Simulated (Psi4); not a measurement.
Pair of molecules, SMILES C with SMILES C=C (the first has 5 atoms); geometry from B3LYP-D3(BJ)/def2-TZVP, rigid monomers moved along the line of their centres of mass till H2···C6 is 2.72 Å.
(charge 0, multiplicity 1):
```xyz
11

C      0.01115    -0.01387    -0.44917
H      0.57466     0.14077     0.46941
H      0.58797     0.34761    -1.29958
H     -0.19266    -1.07662    -0.57515
H     -0.93059     0.53087    -0.39221
C     -0.51989     0.01718     2.95603
C      0.50582     0.00248     3.79407
H     -0.91026    -0.89235     2.51607
H     -1.01066     0.94005     2.67172
H      0.89673     0.91287     4.23231
H      0.99716    -0.92069     4.07688
```

The numbers are results of SAPT0/jun-cc-pV(D+d)Z in Psi4, not measurements.

### Question
Which attractive term is largest, and how does the interaction split up?

### Answer
electrostatics -0.99, exchange 2.63, induction -0.27, dispersion -1.21, total 0.16 kcal/mol; the largest attraction is dispersion.
